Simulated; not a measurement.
Input (PBE0/def2-SVP):

Input:
```yaml
crystal:
  periodic: [false, false, false]
  atoms:
    - {symbol: C, position_ang: [0.04909858, 1.10763595, 0.28954788]}
    - {symbol: C, position_ang: [0.03506176, -1.10688107, 0.29443337]}
    - {symbol: C, position_ang: [0.83295606, -0.00625608, -0.44256257]}
    - {symbol: C, position_ang: [-0.69559174, 0.00362713, -0.35442763]}
    - {symbol: H, position_ang: [0.01183467, 1.17045808, 1.39196549]}
    - {symbol: H, position_ang: [0.06324781, 2.09009786, -0.18549049]}
    - {symbol: H, position_ang: [-0.00296470, -1.16436125, 1.39711638]}
    - {symbol: H, position_ang: [0.03674236, -2.09152973, -0.17626532]}
    - {symbol: H, position_ang: [-1.43800807, 0.00657945, -1.14927239]}
basis:
  gaussian:
    orbitals: def2-SVP
hamiltonian:
  xc: {name: PBE0}
total_charge: -1
```

End of the output:

```
integrals: 0.03 GiB planned
922 factors; their error is unknown
mean field: 0.23 GiB planned
mean field evaluation 1: about -4215.7208 eV, gradient 2.5e1 eV
mean field evaluation 2: about -4215.0940 eV, gradient 3.0e1 eV
mean field evaluation 4: about -4217.5223 eV, gradient 1.7e0 eV
mean field evaluation 8: about -4217.5099 eV, gradient 3.3e-2 eV
mean field -4217.50989965 eV, -154.9906300813 hartree, gradient 4.4e-5 eV, S^2 0.000000; 0 other end points of the search recorded, 0 dependent functions left out
reference -4217.50992052 eV, -154.9906308480 hartree; 15, 15 occupied and 66, 66 virtual orbitals, 922 factors
Total energy: -4217.50992052 eV, -154.9906308480 hartree
```
